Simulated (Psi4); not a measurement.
**BH3Cl− (SMILES [H][B-]([H])([H])Cl) at M06-L/cc-pVTZ**

Aim: the vertical singlet–triplet gap of BH3Cl− at M06-L/cc-pVTZ, from 2 runs. The job is set up through a QCSchema input.

Program for the calculation: Psi4 1.11.

2 further runs of the same task are left out: 2 set aside as unsound or not needed.

## 1. The structure to begin with

BH3Cl−: 5 atoms, total charge -1, spin state singlet. SMILES: `[H][B-]([H])([H])Cl`. The coordinates come from a GFN2-xTB relaxation.

Bond lengths: B1–Cl2 1.875 Å, B1–H3 1.207 Å, B1–H4 1.208 Å, B1–H5 1.207 Å. Angles: Cl2–B1–H3 106.7°, Cl2–B1–H4 106.7°, Cl2–B1–H5 106.7°, H3–B1–H4 112.1°, H3–B1–H5 112.2°, H4–B1–H5 112.1°.

## 2. The energy at M06-L/cc-pVTZ

Input file input.json:

```json
{
 "schema_name": "qcschema_input",
 "schema_version": 1,
 "molecule": {
  "schema_name": "qcschema_molecule",
  "schema_version": 2,
  "symbols": ["B", "Cl", "H", "H", "H"],
  "geometry": [-0.00241885, 0.00308025, -0.31560316, 0.02570028, -0.03994881, 3.2263861, 2.17753141, 0.02150508, -0.98689057, -1.10858893, 1.90049756, -0.93919388, -1.09222391, -1.88515299, -0.98469849],
  "molecular_charge": -1,
  "molecular_multiplicity": 1,
  "fix_symmetry": "c1"
 },
 "driver": "energy",
 "model": {
  "method": "m06-l",
  "basis": "cc-pVTZ"
 },
 "keywords": {
  "puream": true,
  "e_convergence": 1e-09,
  "d_convergence": 1e-08,
  "scf_type": "pk",
  "dft_radial_points": 99,
  "dft_spherical_points": 590
 }
}
```

The run is started by

```
$ psi4 --qcschema input.json -n 1 --memory 1600MB
```

stdout:

```text
Psi4 1.11 release

   => Loading Basis Set <=

    Name: CC-PVTZ
    Role: ORBITAL
    Keyword: BASIS

         ---------------------------------------------------------
                                   SCF
                              RKS Reference
                        1 Threads,   1525 MiB Core
         ---------------------------------------------------------

  ==> Geometry <==

    Molecular point group: c1
    Full point group: C1

    Geometry (in Bohr), charge = -1, multiplicity = 1:

       Center              X                  Y                   Z               Mass
    ------------   -----------------  -----------------  -----------------  -----------------
         B           -0.019736963390     0.030138830587    -2.487263203526    11.009305360000
         CL           0.008382166610    -0.012890229413     1.054726056474    34.968852682000
         H            2.160213296610     0.048563660587    -3.158550613526     1.007825032230
         H           -1.125907043390     1.927556140587    -3.110853923526     1.007825032230
         H           -1.109542023390    -1.858094409413    -3.156358533526     1.007825032230

  Running in c1 symmetry.

  Rotational constants: A =      4.16818  B =      0.41775  C =      0.41774 [cm^-1]
  Rotational constants: A = 124958.91308  B =  12523.79360  C =  12523.43797 [MHz]
  Nuclear repulsion =   42.139721504774762

  Charge       = -1
  Multiplicity = 1
  Electrons    = 26
  Nalpha       = 13
  Nbeta        = 13

  ==> Algorithm <==

  SCF Algorithm Type is PK.
  DIIS enabled.
  MOM disabled.
  Fractional occupation disabled.
  Guess Type is SAD.
  Energy threshold   = 1.00e-09
  Density threshold  = 1.00e-08
  Integral threshold = 1.00e-12

  ==> Primary Basis <==

  Basis Set: CC-PVTZ
    Blend: CC-PVTZ
    Number of shells: 40
    Number of basis functions: 106
    Number of Cartesian functions: 119
    Spherical Harmonics?: true
    Max angular momentum: 3

  ==> DFT Potential <==

   => LibXC <=

    Version 7.1.2

   => Composite Functional: M06-L <=

    M06-L Meta-GGA XC Functional

    Deriv               =              1
    GGA                 =           TRUE
    Meta                =           TRUE

    Exchange Hybrid     =          FALSE
    MP2 Hybrid          =          FALSE

   => Exchange Functionals <=

    1.0000   XC_MGGA_X_M06_L

   => Correlation Functionals <=

    1.0000   XC_MGGA_C_M06_L

   => LibXC Density Thresholds  <==

    XC_MGGA_C_M06_L:  1.00E-12
    XC_MGGA_X_M06_L:  1.00E-15

   => Molecular Quadrature <=

    Radial Scheme          =       TREUTLER
    Pruning Scheme         =           NONE
    Nuclear Scheme         =       TREUTLER

    Blocking Scheme        =         OCTREE
    BS radius alpha        =              1
    Pruning alpha          =              1
    Radial Points          =             99
    Spherical Points       =            590
    Total Points           =         278599
    Total Blocks           =           2081
    Max Points             =            256
    Max Functions          =            106
    Weights Tolerance      =       1.00E-15

  ==> Integral Setup <==

  Using in-core PK algorithm.
   Calculation information:
      Number of atoms:                   5
      Number of AO shells:              40
      Number of primitives:            110
      Number of atomic orbitals:       119
      Number of basis functions:       106

      Integral cutoff                 1.00e-12
      Number of threads:                 1

  Performing in-core PK
  Using 32165912 doubles for integral storage.
  We computed 336487 shell quartets total.
  Whereas there are 336610 unique shell quartets.

  ==> DiskJK: Disk-Based J/K Matrices <==

    J tasked:                  Yes
    K tasked:                   No
    wK tasked:                  No
    Memory [MiB]:              963
    Schwarz Cutoff:          1E-12

  Cached 8.4% of DFT collocation blocks in 0.164 [GiB].

  Minimum eigenvalue in the overlap matrix is 2.0031737429E-03.
  Reciprocal condition number of the overlap matrix is 3.3451656258E-04.
    Using symmetric orthogonalization.

  ==> Pre-Iterations <==

  SCF Guess: Superposition of Atomic Densities via on-the-fly atomic UHF (no occupation information).

   -------------------------
    Irrep   Nso     Nmo
   -------------------------
     A        106     106
   -------------------------
    Total     106     106
   -------------------------

  ==> Iterations <==

                        Total Energy        Delta E     RMS |[F,P]|

   @RKS iter SAD:  -486.44587414270472   -4.86446e+02   0.00000e+00
   @RKS iter   1:  -486.68852621545972   -2.42652e-01   5.92527e-03 DIIS/ADIIS
   @RKS iter   2:  -486.58232923727019    1.06197e-01   6.80879e-03 DIIS/ADIIS
   @RKS iter   3:  -486.94345813951008   -3.61129e-01   8.28984e-04 DIIS/ADIIS
   @RKS iter   4:  -486.94674257957621   -3.28444e-03   2.18896e-04 DIIS/ADIIS
   @RKS iter   5:  -486.94704587012268   -3.03291e-04   6.53040e-05 DIIS
   @RKS iter   6:  -486.94706619212968   -2.03220e-05   3.17814e-05 DIIS
   @RKS iter   7:  -486.94707267455482   -6.48243e-06   4.13282e-06 DIIS
   @RKS iter   8:  -486.94707279009293   -1.15538e-07   1.01690e-06 DIIS
   @RKS iter   9:  -486.94707279833631   -8.24338e-09   2.74085e-07 DIIS
   @RKS iter  10:  -486.94707279899887   -6.62567e-10   4.17498e-08 DIIS
   @RKS iter  11:  -486.94707279901348   -1.46088e-11   5.95248e-09 DIIS
  Energy and wave function converged.

  ==> Post-Iterations <==

   Electrons on quadrature grid:
      Ntotal   =   25.9999998947 ; deviation = -1.053e-07

    Orbital Energies [Eh]
    ---------------------

    Doubly Occupied:

       1A   -100.930212     2A     -9.150098     3A     -6.855290
       4A     -6.850315     5A     -6.850315     6A     -6.386675
       7A     -0.538633     8A     -0.245778     9A     -0.102564
      10A     -0.102448    11A     -0.098256    12A     -0.023530
      13A     -0.023450

    Virtual:

      14A      0.267071    15A      0.301577    16A      0.323676
      17A      0.323833    18A      0.375373    19A      0.375415
      20A      0.391769    21A      0.453472    22A      0.523938
      23A      0.523959    24A      0.569593    25A      0.582361
      26A      0.582396    27A      0.629471    28A      0.629656
      29A      0.680204    30A      0.680362    31A      0.697479
      32A      0.868494    33A      0.892889    34A      0.892926
      35A      0.935977    36A      0.961380    37A      0.961505
      38A      1.019161    39A      1.162026    40A      1.162132
      41A      1.205295    42A      1.230337    43A      1.444971
      44A      1.445045    45A      1.569791    46A      1.569973
      47A      1.688605    48A      1.697728    49A      1.698029
      50A      1.880344    51A      1.946208    52A      1.946421
      53A      1.950510    54A      2.153583    55A      2.153748
      56A      2.181274    57A      2.203718    58A      2.203741
      59A      2.253569    60A      2.292940    61A      2.293033
      62A      2.302900    63A      2.364336    64A      2.364435
      65A      2.365649    66A      2.417559    67A      2.581989
      68A      2.582019    69A      2.621803    70A      2.622037
      71A      2.634960    72A      2.771718    73A      2.771802
      74A      2.807670    75A      2.993032    76A      2.993205
      77A      3.341635    78A      3.341841    79A      3.399393
      80A      3.611774    81A      3.712296    82A      3.788918
      83A      3.789021    84A      4.070994    85A      4.143762
      86A      4.143957    87A      4.304507    88A      4.327219
      89A      4.327533    90A      4.380412    91A      4.482871
      92A      4.483251    93A      4.607134    94A      4.639846
      95A      4.640668    96A      4.915946    97A      4.937730
      98A      4.938811    99A      5.045115   100A      5.201538
     101A      5.247754   102A      5.248008   103A      5.319985
     104A      5.320161   105A      5.361993   106A     10.890293

    Final Occupation by Irrep:
              A
    DOCC [    13 ]
    NA   [    13 ]
    NB   [    13 ]

  @RKS Final Energy:  -486.94707279901348

   => Energetics <=

    Nuclear Repulsion Energy =             42.1397215047747622
    One-Electron Energy =                -760.5332961109354528
    Two-Electron Energy =                 265.1475533118538124
    DFT Exchange-Correlation Energy =     -33.7010515047066406
    Empirical Dispersion Energy =           0.0000000000000000
    VV10 Nonlocal Energy =                  0.0000000000000000
    Total Energy =                       -486.9470727990134833

Computation Completed

Properties will be evaluated at   0.000000,   0.000000,   0.000000 [a0]

Properties computed using the SCF density matrix

 Multipole Moments:

 ------------------------------------------------------------------------------------
     Multipole            Electronic (a.u.)      Nuclear  (a.u.)        Total (a.u.)
 ------------------------------------------------------------------------------------

 L = 1.  Multiply by 2.5417464519 to convert [e a0] to [Debye]
 Dipole X            :          0.0411286           -0.0314238            0.0097049
 Dipole Y            :         -0.0652622            0.0495856           -0.0156765
 Dipole Z            :          5.1063382           -3.9317361            1.1746021
 Magnitude           :                                                    1.1747467

 ------------------------------------------------------------------------------------

	total time  =         34 seconds =       0.57 minutes

    Psi4 run time: 0:00:34.10
```

The result, in JSON:

```text
{
 "driver": "energy",
 "model": {
  "method": "m06-l",
  "basis": "cc-pVTZ"
 },
 "success": true,
 "return_result": -486.9470727990135,
 "properties": {
  "calcinfo_nbasis": 106,
  "calcinfo_nmo": 106,
  "calcinfo_nalpha": 13,
  "calcinfo_nbeta": 13,
  "calcinfo_natom": 5,
  "nuclear_repulsion_energy": 42.13972150477476,
  "return_energy": -486.9470727990135,
  "scf_one_electron_energy": -760.5332961109355,
  "scf_two_electron_energy": 265.1475533118538,
  "scf_xc_energy": -33.70105150470664,
  "scf_dipole_moment": [0.009704865585629024, -0.015676510667226334, 1.1746020555923828],
  "scf_total_energy": -486.9470727990135,
  "scf_iterations": 11
 }
}
```

Run time: 35 s. Hardware: 1 thread of Intel Xeon 6975P-C (Granite Rapids), shared host; peak memory 0.84 GiB.

[end of part 1 of 2]
